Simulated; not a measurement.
**H2P: harmonic frequencies at the relaxed geometry, by script**

At which frequencies does H2P vibrate? The task is harmonic frequencies at the relaxed geometry, for H2P.

All numbers are computed with an electronic-structure code through its Python package. Level of theory: B3LYP/6-31G*.

## (1) The system

Bond lengths: P1–H2 1.408 Å, P1–H3 1.408 Å. Angles: H2–P1–H3 109.5°.

No structure file is read: the coordinates are typed or built in the script.

## (2) The code

Input file freq.py:

```python
"""Harmonic frequencies of H2P at its relaxed geometry."""

import warnings

import dft as az
import numpy as np

GEOMETRY = """
P    -0.00190    0.54190    0.00000
H    -1.14850   -0.27510    0.00000
H     1.15040   -0.26680    0.00000
"""

warnings.simplefilter("ignore", az.DeckWarning)

geometry = az.Crystal.molecule()
for line in GEOMETRY.strip().splitlines():
    symbol, *xyz = line.split()
    geometry = geometry.atom(symbol, [float(v) for v in xyz])

setup = (
    geometry.calculation()
    .basis(gaussian="6-31G*")
    .functional("b3lyp")
    .spin("collinear", total=1)
    .scf(lower_state_search="off")
)
symbols = [site.symbol for site in geometry.cartesian_sites]
start = np.array([site.position_ang for site in geometry.cartesian_sites], dtype=float)
def progress(event):
    if event["event"] == "relax_step":
        row = event["data"]
        print(f"step {row['step']:3d}  E = {row['lagrangian_ev']:.6f} eV  largest force component {row['allowed_force_max_ev_ang']:.4f} eV/A")


report = setup.relax(force_tolerance=0.003, max_steps=100).session().plan().execute(on_event=progress).report
end = np.array(report["positions_ang"])

print("final positions (A) and the move of each atom")
for symbol, xyz, old in zip(symbols, end, start):
    print(f"{symbol:2s} {xyz[0]:10.5f} {xyz[1]:10.5f} {xyz[2]:10.5f}   {np.linalg.norm(xyz - old):7.4f}")

# frequencies need a stationary point, so they are taken at the relaxed geometry
minimum = az.Crystal.molecule()
for symbol, place in zip(symbols, end):
    minimum = minimum.atom(symbol, place.tolist())
vibrating = (
    minimum.calculation()
    .basis(gaussian="6-31G*")
    .functional("b3lyp")
    .spin("collinear", total=1)
    .scf(lower_state_search="off")
    .phonons(temperatures=(100, 500, 100))
)
vib = vibrating.run(threads=1).report["vibrations"]
sums = vib["harmonic_sums"]
modes = [m["omega_inv_cm"] for m in sums["modes_at_gamma"] if m["rigid_motion"] == "no"]
print("frequencies (1/cm):", " ".join(f"{w:.0f}" for w in modes))
print("imaginary modes:", sum(w < 0 for w in modes), " zero-point energy:", round(sums["zero_point_energy_ev"], 4), "eV")
print("T (K)   F_vib (eV)   S_vib (meV/K)   C_vib (meV/K)")
for row in zip(sums["temperatures_k"], sums["vibrational_free_energy_ev"], vib["entropy_ev_per_k"], vib["heat_capacity_ev_per_k"]):
    print(f"{row[0]:6.1f} {row[1]:11.4f} {1000 * row[2]:13.4f} {1000 * row[3]:15.4f}")
```

## (3) The input behind the calls

The package turns the script's settings into the engine's input (first run):

```yaml
crystal:
  periodic: [false, false, false]
  atoms:
    - { symbol: P, position_ang: [-0.0019, 0.5419, 0.0] }
    - { symbol: H, position_ang: [-1.1485, -0.2751, 0.0] }
    - { symbol: H, position_ang: [1.1504, -0.2668, 0.0] }
basis:
  gaussian:
    orbitals: "6-31G*"
hamiltonian:
  xc: b3lyp
magnetization:
  spin_polarized: true
  initial_magnetization: 1.0
scf:
  lower_state_search: "off"
relax:
  f_tol: 0.003
  max_steps: 100
```

## (4) Launch

Command:

```
$ python freq.py
```

The program printed:

```text
step   1  E = -9319.780217 eV  largest force component 2.1351 eV/A
step   2  E = -9319.972399 eV  largest force component 1.1027 eV/A
step   3  E = -9320.013107 eV  largest force component 0.1265 eV/A
step   4  E = -9320.014375 eV  largest force component 0.0040 eV/A
step   5  E = -9320.014378 eV  largest force component 0.0001 eV/A
final positions (A) and the move of each atom
P    -0.00238    0.66475    0.00000    0.1229
H    -1.02447   -0.33605   -0.00000    0.1382
H     1.02686   -0.32870   -0.00000    0.1382
frequencies (1/cm): 1153 2376 2388
imaginary modes: 0  zero-point energy: 0.3668 eV
T (K)   F_vib (eV)   S_vib (meV/K)   C_vib (meV/K)
 100.0      0.3668        0.0000          0.0000
 200.0      0.3668        0.0002          0.0015
 300.0      0.3667        0.0023          0.0108
 400.0      0.3663        0.0074          0.0266
 500.0      0.3651        0.0153          0.0455
```

Wall time 3.3 s (1 thread of Intel Xeon 6975P-C (Granite Rapids), shared host); peak memory 0.16 GiB.

## (5) What changed from run to run

The engine's inputs for the other runs:

Run 2, against run 1:

```diff
@@ -4,3 +4,3 @@
-    - { symbol: P, position_ang: [-0.0019, 0.5419, 0.0] }
-    - { symbol: H, position_ang: [-1.1485, -0.2751, 0.0] }
-    - { symbol: H, position_ang: [1.1504, -0.2668, 0.0] }
+    - { symbol: P, position_ang: [-0.002383354340746425, 0.6647546246104628, 7.023216164694534e-14] }
+    - { symbol: H, position_ang: [-1.0244730129771333, -0.33605462061985797, -3.9409416756657455e-14] }
+    - { symbol: H, position_ang: [1.0268563673178794, -0.3287000039906046, -3.0822744890287894e-14] }
@@ -17,3 +17,5 @@
-relax:
-  f_tol: 0.003
-  max_steps: 100
+phonons:
+  temperatures:
+    t_min: 100.0
+    t_max: 500.0
+    t_step: 100.0
```

Lines on the test bed's own set-up are left out of the output.

## (6) What each run gave

The 2 runs, in the order started:

```
run  kind of run  energy from run 2 (eV)  <S²>  SCF cycles in all  CPU time (s)
  1   relaxation                  0.0000  0.75                 45           1.5
  2      phonons                  0.0000  0.75                 57           1.3
```

## (7) The relaxation of run 1, step by step

Relaxation path:

```csv
step,E - E(step 1) (eV),largest force component (eV/Å)
1,0.0000,2.1351
2,-0.1922,1.1027
3,-0.2329,0.1265
4,-0.2342,0.0040
5,-0.2342,0.0001
```

Step 1 is the start.

Before: Bond lengths: P1–H2 1.408 Å, P1–H3 1.408 Å. Angles: H2–P1–H3 109.5°.

After: Bond lengths: P1–H2 1.430 Å, P1–H3 1.430 Å. Angles: H2–P1–H3 91.6°.

## (8) Vibrations

Frequencies (cm⁻¹; negative: imaginary): 1153, 2376, 2388.

## (9) Summary of results

| quantity | value |
| --- | --- |
| runs compared | 2 |
| moves of the relaxation of run 1 | 4 |
| energy gained in run 1 | 0.234 eV |
| last largest force component of run 1 | 0.0001 eV/Å |
| highest frequency | 2388 cm⁻¹ |
| imaginary modes | 0 |
| zero-point energy | 0.367 eV |

What this shows: Run 1: The relaxation took 4 moves; the largest shift is 0.138 Å. All frequencies are real, so the geometry is a minimum. The values are harmonic; measured fundamentals also hold anharmonic shifts, mostly downward for stretches. Reading the output:
- The frequencies are harmonic and unscaled, in a modest basis.
- The species is open-shell (spin multiplicity 2).
- b3lyp holds the VWN-RPA fit, as in Gaussian; the form of ORCA and Turbomole is b3lyp5.
